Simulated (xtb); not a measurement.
C2H3O (SMILES C[C-]=O), charge -1, singlet, at a GFN2-xTB geometry. Base run: GFN2-xTB (xtb).

Input for xtb:
```
$ xtb mol.xyz --gfn 2 --chrg -1 --uhf 0 --json

# file mol.xyz
6

O      1.20222232     0.35798886     0.02041500
C     -0.02392463     0.67055660    -0.01272229
C     -0.96955705    -0.66523219    -0.00962122
H     -0.42231874    -1.62047315     0.01999328
H     -1.63707983    -0.62162665     0.85936536
H     -1.59748991    -0.65375760    -0.90861757
```

The base run was repeated with changes; each row names its change, and settings that it needs were set with it.

```tsv
change	ΔE vs base (eV)	SCF cycles
base	0.00	10
charge = -1; multiplicity = 5	15.31	10
charge = -2; multiplicity = 2	6.19	11
charge = 0; multiplicity = 4	10.86	10
charge = -1; multiplicity = 3	2.56	10
charge = 0; multiplicity = 2	5.63	11
charge = 1; multiplicity = 1	19.86	11
```

All states are at the same geometry, so the differences are vertical. In GFN-xTB differences between charges lack an empirical shift and aren't ionisation energies, and spin states lack spin polarisation.
